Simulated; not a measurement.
# How the smallest direct gap on the k points sampled of rock-salt CaO moves with the method

No measured value is used here.

```tsv
level (code)	value (eV)
LDA	3.86
PBE	4.03
RPBE	4.14
r²SCAN	4.58
HSE06	5.74
PBE0	6.49
Hartree–Fock	14.50
G0W0@HSE06	7.36 ± 0.004
G0W0@PBE	6.55 ± 0.003
```

Computed values are for a static lattice.  A ± on a computed value is a rough bar: the spread of its extrapolation, a floor set from checks against published values, or a statistical error. G0W0@HSE06: GW on a hybrid start was not checked against another program. Values are at the measured cell. Cutoffs and k meshes differ between the levels. The program's density-functional and Hartree–Fock values are scalar-relativistic unless marked +SOC, with PAW data made under PBE.

The program is a code for electronic structure.
